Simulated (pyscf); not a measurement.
## Routes from F–SiH₃ (SMILES F[SiH3]) + HF (SMILES F)

Candidate steps break at most two bonds and form at most two. Each was searched with GFN2-xTB (tblite) first. Structures and frequencies: ωB97X-D3(BJ)/def2-SVP in PySCF. Correlated levels are frozen-core, on RHF or UHF. ΔMP2 is the change of the MP2 total energy from the triple- to the quadruple-zeta basis. Energies: CCSD(T)/def2-TZVPP + ΔMP2(QZVPP), kcal/mol, from the separated reactants, singlet surface.

```
products                                                          type   ΔE‡   ΔE  ΔG‡ 298 K  ΔG‡ 900 K  ν‡ (cm⁻¹)
-----------  ---------------------------------------------------------  ----  ---  ---------  ---------  ---------
F–SiH₃ + HF  four-centre exchange (F–Si, F–H broken, F–Si, F–H formed)  29.3  0.0       37.9       57.0       617i
F–SiH₃ + HF  four-centre exchange (H–Si, F–H broken, H–Si, F–H formed)  73.5  0.0       78.7       94.8      2611i
```

Row 1: On the reactant side the descent ends in a complex, 4.3 kcal/mol under the separated species and 30.8 kcal/mol under the saddle at ωB97X-D3(BJ)/def2-TZVP. On the product side the descent ends in a complex, 4.3 kcal/mol under the separated species and 30.8 kcal/mol under the saddle at ωB97X-D3(BJ)/def2-TZVP. 

Both rows only exchange like atoms and give back the reactants. The exchange that forms SiH₂F₂ + H₂, plain bond fissions and candidates not yet searched are not listed, and one of them may be faster. Each barrier is that of the saddle found; lower ones may exist. The CCSD(T) − MP2 part came from the unnamed code, without density fitting, on the same reference.
